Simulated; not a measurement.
`C=C(O)SCF` and `C=C(O)SC` differ in one atom or group.

PBE0-D4/def2-TZVP geometries, multiplicity 1. Each molecule was computed in one conformer, which needn't be the lowest.

| property | `C=C(O)SCF` |
| --- | --- |
| LUMO energy (PBE/def2-TZVPP) / eV | -1.04 |
| HOMO–LUMO gap (PBE0/def2-TZVPP) / eV | 6.68 |
| HOMO energy (ωB97M-V/def2-TZVPP) / eV | -8.94 |
| size of the dipole moment (B3LYP/def2-TZVPP) / D | 1.57 |
| HOMO–LUMO gap (ωB97M-V/def2-TZVPP) / eV | 10.88 |
| LUMO energy (ωB97M-V/def2-TZVPP) / eV | 1.94 |

**Question.** What does the change do to each property? (Estimate.)

**Answer.** Computed: 
```csv
property,`C=C(O)SC`,shift
LUMO energy (PBE/def2-TZVPP) / eV,-0.95,0.09
HOMO–LUMO gap (PBE0/def2-TZVPP) / eV,6.65,-0.03
HOMO energy (ωB97M-V/def2-TZVPP) / eV,-8.81,0.13
size of the dipole moment (B3LYP/def2-TZVPP) / D,1.62,0.05
HOMO–LUMO gap (ωB97M-V/def2-TZVPP) / eV,10.84,-0.04
LUMO energy (ωB97M-V/def2-TZVPP) / eV,2.03,0.09
```

Dipoles are sizes alone; their direction can turn.

B3LYP here is the variant with VWN-RPA as its local correlation; programs differ in this.

Positive LUMOs are unbound, so they and the gaps depend on the basis.

Wall times of runs on species here (11 atoms): PBE0-D4/def2-TZVPP single point (2 runs), 2.1 to 2.3 s each; wB97M-V/def2-TZVPP single point (2 runs), 7.5 to 8 s each; PBE0-D4/def2-TZVP relaxation (2 runs), 26 to 36 s each. They ran on 4 threads of Arm Neoverse V2 or Intel Xeon Platinum 8488C. The hosts were shared, so the times are rough. The program was a development build.
